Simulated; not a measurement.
Reaction: C2H2O (SMILES C#CO) → C2H (SMILES [C]#C, doublet) + HO (SMILES [OH], doublet) (the C-O bond breaks)
Each species at its own B3LYP-D3(BJ)/def2-TZVP minimum, one conformer.

Quantity: bond dissociation energy (enthalpy at 298 K, B3LYP-D3(BJ) rigid-rotor harmonic-oscillator terms), in kcal/mol. UHF or UKS for unpaired electrons; spin-orbit terms are left out. CBS(X,Y): correlation extrapolated as X^-3, Hartree-Fock from the larger set (Q,5: extrapolated as (X+1)exp(-9√X)). A bracket is a step between two methods taken in the basis named. Functionals run without relativity, which enters their misses. Double hybrids freeze cores in their MP2 part. '+ core + X2C': CCSD(T) terms for core correlation (cc-pwCVTZ) and scalar relativity (cc-pVTZ-DK). The UHF reference of C2H ([C]#C, doublet) is spin-contaminated (<S^2> up to 0.36 over the pure value in the sets run).

CCSD(T)/CBS(cc-pVQZ,cc-pV5Z) + [CCSDT(Q) - CCSD(T)]/cc-pVTZ + core + X2C gives 122.4 kcal/mol.

Task: How far off this value is PBE/def2-TZVPD, in which direction, and which of these levels come nearer: B3LYP/def2-TZVPD, wB97M-V/def2-TZVPD, B2PLYP/def2-TZVPD, CCSD(T)/CBS(cc-pVQZ,cc-pV5Z) + core + X2C?

Result: PBE gives 129.0 kcal/mol, 6.6 kcal/mol above it. Differences of the others: B3LYP/def2-TZVPD -0.5; wB97M-V/def2-TZVPD 4.2; B2PLYP/def2-TZVPD 0.9; CCSD(T)/CBS(cc-pVQZ,cc-pV5Z) + core + X2C 0.9 kcal/mol. Nearer than PBE: B3LYP/def2-TZVPD, wB97M-V/def2-TZVPD, B2PLYP/def2-TZVPD, CCSD(T)/CBS(cc-pVQZ,cc-pV5Z) + core + X2C.
